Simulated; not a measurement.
# CH₃FS: geometry optimisation

The task: find the minimum of CH₃FS nearest to the start.

Computed with an electronic-structure code. Level: RKS r2SCAN-D4/def2-TZVP.

### 1 Where the work starts

SMILES `FCS`, 6 atoms, charge 0, spin multiplicity 1.

Atoms are counted from 1 here; the program's logs count them from 0.

Bond lengths: F1–C2 1.376 Å, C2–S3 1.817 Å, C2–H4 1.110 Å, C2–H5 1.112 Å, S3–H6 1.362 Å. Angles: F1–C2–S3 113.8°, F1–C2–H4 108.9°, F1–C2–H5 109.7°, S3–C2–H4 110.0°, S3–C2–H5 104.9°, H4–C2–H5 109.3°, C2–S3–H6 96.1°.

Coordinates:

```xyz
6
CH3FS
F     0.6699    0.1061   -1.3909
C    -0.0085   -0.3933   -0.3023
S    -0.8110    0.8831    0.7116
H     0.6947   -0.9853    0.3200
H    -0.8379   -1.0492   -0.6455
H     0.3348    1.3745    1.2609
```

### 2 Relaxation

File input.yaml:

```yaml
crystal:
  periodic: [false, false, false]
  atoms:
    - { symbol: F, position_ang: [0.669936, 0.106126, -1.390859] }
    - { symbol: C, position_ang: [-0.008535, -0.393344, -0.302316] }
    - { symbol: S, position_ang: [-0.811017, 0.883148, 0.711645] }
    - { symbol: H, position_ang: [0.694694, -0.985277, 0.319967] }
    - { symbol: H, position_ang: [-0.837902, -1.049151, -0.645469] }
    - { symbol: H, position_ang: [0.334822, 1.374498, 1.260931] }
basis:
  gaussian: { orbitals: def2-TZVP }
hamiltonian:
  xc: r2scan
  dispersion: d4
output:
  forces: true
relax:
  f_tol: 0.003
  max_steps: 120
```

Command:

```console
$ dft run input.yaml --threads 1 --pin off --max-ram 2560MiB --backend cpu --events-out ev --progress --plain --runs-dir out
```

What it wrote (excerpt; [...] marks lines left out):

```text
Warning: RAYON_NUM_THREADS=1 ignored (pool sized by the plan → 1); use --threads N
[...]
Functional definition: r2SCAN
[...]
729 factors; their error is unknown
[...]
mean field -14637.30205863 eV, -537.9109291350 hartree, gradient 2.4e-5 eV, S^2 0.000000; 0 other end points of the search recorded, 0 dependent functions left out
[...]
reference -14637.30206682 eV, -537.9109294360 hartree; 17, 17 occupied and 100, 100 virtual orbitals, 729 factors
relax step   1: F+E_penalty+E_count = -14637.31988381 eV  Δ(F+E_penalty+E_count) = +0.000e0 eV  max|allowed force component| = 5.972e-1 eV/Å  Δτ_max = 0.0000 Å  (28 SCF iters, accepted)
[...]
relax step   6: F+E_penalty+E_count = -14637.34522042 eV  Δ(F+E_penalty+E_count) = -1.606e-5 eV  max|allowed force component| = 3.868e-3 eV/Å  Δτ_max = 0.0025 Å  (34 SCF iters, accepted)
[...]
relax step   7: F+E_penalty+E_count = -14637.34522157 eV  Δ(F+E_penalty+E_count) = -1.147e-6 eV  max|allowed force component| = 9.133e-4 eV/Å  Δτ_max = 0.0005 Å  (33 SCF iters, accepted)
729 factors; their error is unknown
[...]
mean field -14637.32739874 eV, -537.9118603667 hartree, gradient 2.1e-5 eV, S^2 0.000000; 1 other end points of the search recorded, 0 dependent functions left out
[...]
reference -14637.32740685 eV, -537.9118606648 hartree; 17, 17 occupied and 100, 100 virtual orbitals, 729 factors
Total energy: -14637.34522968 eV, -537.9125156418 hartree
Atom 0 at     0.656801     0.097452    -1.394627 Å, force    -0.000311    -0.000223     0.000010 eV/Å
Atom 1 at    -0.017789    -0.395034    -0.287438 Å, force     0.000723     0.000913     0.000568 eV/Å
Atom 2 at    -0.797599     0.896583     0.686475 Å, force     0.000276    -0.000052    -0.000005 eV/Å
Atom 3 at     0.695853    -0.958567     0.314226 Å, force     0.000080    -0.000021     0.000146 eV/Å
Atom 4 at    -0.822472    -1.044754    -0.637539 Å, force    -0.000551    -0.000417    -0.000565 eV/Å
Atom 5 at     0.327203     1.340319     1.272802 Å, force    -0.000217    -0.000201    -0.000154 eV/Å
Dipole moment:     0.066090    -0.219457     0.243453 e Å
```

It took 1.9 min on 1 thread of Intel Xeon at 2.50GHz (Skylake/Cascade Lake), shared host; peak memory 0.19 GiB.

Energy and force along the way:

```tsv
step	energy from step 1 (eV)	largest force component (eV/Å)
1	0.0000	0.5972
2	-0.0205	0.3573
3	-0.0247	0.1320
4	-0.0252	0.0513
5	-0.0253	0.0090
6	-0.0253	0.0039
7	-0.0253	0.0009
```

Bonds that changed most:

```tsv
bond	before (Å)	after (Å)	change (Å)
C2–S3	1.817	1.796	-0.021
C2–H5	1.112	1.092	-0.020
C2–H4	1.110	1.090	-0.020
S3–H6	1.362	1.344	-0.019
F1–C2	1.376	1.387	+0.010
```

### 3 Results

| quantity | value |
| --- | --- |
| energy gained | 0.0253 eV |
| root mean square move | 0.026 Å |
| dipole moment | 1.61 D |

What this shows: Bond lengths: F1–C2 1.387 Å, C2–S3 1.796 Å, C2–H4 1.090 Å, C2–H5 1.092 Å, S3–H6 1.344 Å. Angles: F1–C2–S3 112.9°, F1–C2–H4 107.8°, F1–C2–H5 108.3°, S3–C2–H4 110.9°, S3–C2–H5 106.4°, H4–C2–H5 110.6°, C2–S3–H6 96.4°. No frequencies were computed here.
